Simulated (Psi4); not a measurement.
# CHNS (isothiocyanic acid) at B3LYP/6-31G(d) (Cartesian functions)

What is the energy change on altering one bond length of CHNS (isothiocyanic acid) at B3LYP/6-31G* (Cartesian functions)? 

The calculation is run with Psi4 1.11.

## Step 1: The structure to begin with

The species is CHNS (4 atoms), meant as a singlet with charge 0. As SMILES, `N=C=S`. The coordinates come from a PBE0-D4/def2-TZVP relaxation.

Bond lengths: N1–C2 1.197 Å, C2–S3 1.563 Å, N1–H4 1.004 Å. Angles: N1–C2–S3 174.4°, C2–N1–H4 132.5°.

## Step 2: Energy and forces at B3LYP/6-31G(d) (Cartesian functions)

File input.json:

```json
{
  "schema_name": "qcschema_input",
  "schema_version": 1,
  "molecule": {
    "schema_name": "qcschema_molecule",
    "schema_version": 2,
    "symbols": ["N", "C", "S", "H"],
    "geometry": [-0.47256381, 1.19931468, -0.89813014, 0.57872863, -0.38964263, 0.32253845, 2.19752472, -2.33795026, 1.84310658, -2.30370843, 1.52825931, -1.2675149],
    "molecular_charge": 0,
    "molecular_multiplicity": 1,
    "fix_symmetry": "c1",
    "fix_com": true,
    "fix_orientation": true
  },
  "driver": "gradient",
  "model": {
    "method": "b3lyp",
    "basis": "6-31G*"
  },
  "keywords": {
    "puream": false,
    "e_convergence": 1e-09,
    "d_convergence": 1e-08,
    "scf_type": "pk",
    "dft_radial_points": 99,
    "dft_spherical_points": 590,
    "scf_properties": ["QUADRUPOLE", "WIBERG_LOWDIN_INDICES", "MAYER_INDICES"]
  }
}
```

Launch:

```
psi4 --qcschema input.json -n 1 --memory 2200MB
```

stdout:

```text
[...]
  Running in c1 symmetry.
[...]
  Nuclear repulsion =   80.201261349924096
[...]
  Multiplicity = 1
[...]
  Nalpha       = 15
  Nbeta        = 15
[...]
    Number of basis functions: 51
[...]
   @RKS iter   1:  -491.45690692942480   -9.69789e-02   1.20871e-02 DIIS/ADIIS
[...]
   @RKS iter  12:  -491.63300982426199   -1.13687e-13   4.78804e-09 DIIS
[...]
    Orbital Energies [Eh]
    ---------------------
    Doubly Occupied:
       1A    -88.886975     2A    -14.374750     3A    -10.308000
       4A     -7.950800     5A     -5.915620     6A     -5.909483
       7A     -5.907885     8A     -0.962408     9A     -0.793813
      10A     -0.620552    11A     -0.451625    12A     -0.410627
      13A     -0.409746    14A     -0.277453    15A     -0.262993
[...]
  @RKS Final Energy:  -491.63300982426199
   => Energetics <=
    Nuclear Repulsion Energy =             80.2012613499240956
    One-Electron Energy =                -834.7028248652418370
    Two-Electron Energy =                 293.8040413217300966
    DFT Exchange-Correlation Energy =     -30.9354876306744266
    Empirical Dispersion Energy =           0.0000000000000000
    VV10 Nonlocal Energy =                  0.0000000000000000
    Total Energy =                       -491.6330098242619897
[...]
 Multipole Moments:
 ------------------------------------------------------------------------------------
     Multipole            Electronic (a.u.)      Nuclear  (a.u.)        Total (a.u.)
 ------------------------------------------------------------------------------------
 L = 1.  Multiply by 2.5417464519 to convert [e a0] to [Debye]
 Dipole X            :        -33.8438045           33.0211122           -0.8226923
 Dipole Y            :         30.0821782          -29.8215979            0.2605804
 Dipole Z            :        -24.1177187           23.8705101           -0.2472086
 Magnitude           :                                                    0.8976842
 L = 2.  Multiply by 1.3450342976 to convert [e a0^2] to [Debye ang]
 Quadrupole XX       :       -102.5521589           86.1456877          -16.4064712
 Quadrupole XY       :         90.2678419          -91.0441728           -0.7763308
[...]
  -Total Gradient:
     Atom            X                  Y                   Z
    ------   -----------------  -----------------  -----------------
       1        0.005576155419    -0.013214622570     0.009922599818
       2        0.000637249943     0.002410316010    -0.001690030692
       3       -0.009886549772     0.011645114861    -0.009103869070
       4        0.003672767639    -0.000840793078     0.000871261678
[...]
```

The result, in JSON:

```text
{
 "driver": "gradient",
 "model": {
  "method": "b3lyp",
  "basis": "6-31G*"
 },
 "success": true,
 "return_result": [0.005576155419273895, -0.01321462257005912, 0.009922599817870414, 0.0006372499428381785, 0.002410316010330843, -0.0016900306924993863, -0.009886549772068237, 0.011645114861183692, -0.00910386906966662, 0.003672767638651958, -0.0008407930775153338, 0.0008712616779247423],
 "properties": {
  "calcinfo_nbasis": 51,
  "calcinfo_nmo": 51,
  "calcinfo_nalpha": 15,
  "calcinfo_nbeta": 15,
  "calcinfo_natom": 4,
  "nuclear_repulsion_energy": 80.2012613499241,
  "return_energy": -491.633009824262,
  "return_gradient": [0.005576155419273895, -0.01321462257005912, 0.009922599817870414, 0.0006372499428381785, 0.002410316010330843, -0.0016900306924993863, -0.009886549772068237, 0.011645114861183692, -0.00910386906966662, 0.003672767638651958, -0.0008407930775153338, 0.0008712616779247423],
  "scf_one_electron_energy": -834.7028248652418,
  "scf_two_electron_energy": 293.8040413217301,
  "scf_xc_energy": -30.935487630674427,
  "scf_dipole_moment": [-0.8226923117732099, 0.26058036584821664, -0.24720857207808322],
  "scf_total_energy": -491.633009824262,
  "scf_total_gradient": [0.005576155419273895, -0.01321462257005912, 0.009922599817870414, 0.0006372499428381785, 0.002410316010330843, -0.0016900306924993863, -0.009886549772068237, 0.011645114861183692, -0.00910386906966662, 0.003672767638651958, -0.0008407930775153338, 0.0008712616779247423],
  "scf_iterations": 12
 }
}
```

It took 7.5 s on 1 thread of Intel Xeon Platinum 8375C at 2.90GHz (Ice Lake), shared host; peak memory 0.52 GiB.

## Step 3: The distorted shape: the energy at B3LYP/6-31G(d) (Cartesian functions)

File job.json:

```json
{
  "schema_name": "qcschema_input",
  "schema_version": 1,
  "molecule": {
    "schema_name": "qcschema_molecule",
    "schema_version": 2,
    "symbols": ["N", "C", "S", "H"],
    "geometry": [-0.19786944, 1.14996827, -0.8427177, 0.85342299, -0.43898905, 0.37795089, 2.47221908, -2.38729668, 1.89851902, -2.30370843, 1.52825931, -1.2675149],
    "molecular_charge": 0,
    "molecular_multiplicity": 1,
    "fix_symmetry": "c1",
    "fix_com": true,
    "fix_orientation": true
  },
  "driver": "energy",
  "model": {
    "method": "b3lyp",
    "basis": "6-31G*"
  },
  "keywords": {
    "reference": "rks",
    "puream": false,
    "e_convergence": 1e-09,
    "d_convergence": 1e-08,
    "scf_type": "pk",
    "dft_radial_points": 99,
    "dft_spherical_points": 590,
    "scf_properties": ["LOWDIN_CHARGES", "MAYER_INDICES", "DIPOLE"]
  }
}
```

Launch:

```
psi4 --qcschema job.json -n 1 --memory 2200MB
```

stdout:

```text
[...]
  Running in c1 symmetry.
[...]
  Nuclear repulsion =   79.537326750817002
[...]
  Multiplicity = 1
[...]
  Nalpha       = 15
  Nbeta        = 15
[...]
    Number of basis functions: 51
[...]
   @RKS iter   1:  -491.45022579600982   -1.48235e-01   1.16118e-02 DIIS/ADIIS
[...]
   @RKS iter  12:  -491.61943421672794   -8.52651e-13   4.83571e-09 DIIS
[...]
    Orbital Energies [Eh]
    ---------------------
    Doubly Occupied:
       1A    -88.885765     2A    -14.383174     3A    -10.304550
       4A     -7.949598     5A     -5.914414     6A     -5.908387
       7A     -5.906577     8A     -0.952471     9A     -0.789324
      10A     -0.582993    11A     -0.449429    12A     -0.407316
      13A     -0.406669    14A     -0.275445    15A     -0.260523
[...]
  @RKS Final Energy:  -491.61943421672794
   => Energetics <=
    Nuclear Repulsion Energy =             79.5373267508170017
    One-Electron Energy =                -833.5100764993720759
    Two-Electron Energy =                 293.2452345250284793
    DFT Exchange-Correlation Energy =     -30.8919189932013047
    Empirical Dispersion Energy =           0.0000000000000000
    VV10 Nonlocal Energy =                  0.0000000000000000
    Total Energy =                       -491.6194342167279387
[...]
 Multipole Moments:
 ------------------------------------------------------------------------------------
     Multipole            Electronic (a.u.)      Nuclear  (a.u.)        Total (a.u.)
 ------------------------------------------------------------------------------------
 L = 1.  Multiply by 2.5417464519 to convert [e a0] to [Debye]
 Dipole X            :        -41.8943143           40.9872487           -0.9070656
 Dipole Y            :         31.5308507          -31.2526440            0.2782067
 Dipole Z            :        -25.7434784           25.4774709           -0.2660076
 Magnitude           :                                                    0.9853563
[...]
```

The result, in JSON:

```text
{
 "driver": "energy",
 "model": {
  "method": "b3lyp",
  "basis": "6-31G*"
 },
 "success": true,
 "return_result": -491.61943421672794,
 "properties": {
  "calcinfo_nbasis": 51,
  "calcinfo_nmo": 51,
  "calcinfo_nalpha": 15,
  "calcinfo_nbeta": 15,
  "calcinfo_natom": 4,
  "nuclear_repulsion_energy": 79.537326750817,
  "return_energy": -491.61943421672794,
  "scf_one_electron_energy": -833.5100764993721,
  "scf_two_electron_energy": 293.2452345250285,
  "scf_xc_energy": -30.891918993201305,
  "scf_dipole_moment": [-0.907065578384497, 0.27820671895310056, -0.2660075788613625],
  "scf_total_energy": -491.61943421672794,
  "scf_iterations": 12
 }
}
```

It took 6 s on 1 thread of Intel Xeon Platinum 8375C at 2.90GHz (Ice Lake), shared host; peak memory 0.52 GiB.

## Step 4: Results

Level: B3LYP/6-31G* (Cartesian functions).

| quantity | value |
| --- | --- |
| first shape: total energy | -491.63301 Eh |
| first shape: dipole moment | 2.28 D |
| first shape: HOMO energy | -7.16 eV |
| first shape: LUMO energy | -1.04 eV |
| first shape: HOMO–LUMO gap | 6.11 eV |
| first shape: largest force on an atom | 0.914 eV/Å |
| distorted shape: total energy | -491.61943 Eh |
| distorted shape: dipole moment | 2.50 D |
| distorted shape: HOMO energy | -7.09 eV |
| distorted shape: LUMO energy | -1.45 eV |
| distorted shape: HOMO–LUMO gap | 5.63 eV |
| energy change with the N1–H4 bond stretched from 1.004 to 1.154 Å | 0.369 eV |

With the N1–H4 bond stretched from 1.004 to 1.154 Å the energy rises by 0.37 eV (8.5 kcal/mol). The first shape isn't relaxed at this level, so the change isn't measured from a minimum. The largest force (first shape) is 0.91 eV/Å: the shape isn't a stationary point for this species at this level.
